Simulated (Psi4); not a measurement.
Input for Psi4:
```
memory 2 GB

molecule mol {
2 2
  C    -0.050757    0.033126   -0.001070
  O     0.113774    1.304783   -0.057778
  O    -1.238776   -0.410557    0.027083
  H    -1.956955    0.256372    0.003296
  C     1.049036   -0.933844    0.032986
  H     2.030834   -0.468211    0.005402
  H     0.962746   -1.558152    0.926820
  H     0.949954   -1.633579   -0.801699
  H     1.023760    1.654069   -0.079754
}

set basis def2-svp
set reference uhf

energy('scf')
print_variables()
```

Task: What does this run give for the nuclear repulsion energy, number of basis functions, total energy, <S^2>?

Result: 
| Item | Result |
|---|---|
| nuclear repulsion energy | 131.0274 Eh |
| number of basis functions | 81 |
| total energy | -227.2299 Eh |
| <S^2> | 0.764 |

These values belong to the state on which the SCF converged, which isn't shown to be the lowest.
